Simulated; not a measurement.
The gradient vanishes at this geometry of PH3 (point group D3h).

```xyz
4

P      0.0000     0.0000     0.0000
H     -0.6913     0.0000     1.1974
H     -0.6913     0.0000    -1.1974
H      1.3826     0.0000     0.0000
```
Charge 0, spin multiplicity 1.

Question: A frequency calculation with PBE0-D3(BJ)/def2-TZVP, restricted follows. What does it show?

Answer: First-order saddle, 1089i cm⁻¹. Modes (cm⁻¹): 1089i, 1023, 1023, 2598, 2676, 2676. The lowest imaginary mode moves mainly H2, H3, H4. Stepping along it and relaxing lowers the energy by 33.4 kcal/mol: the bonds are kept, in a shape that is pyramidal, angles summing to 279° (that point against this one: sorted bond angles differing by up to 27°), and the point group is then C3v (minimum). The finite-difference Hessian keeps the D3 coordination weights fixed.
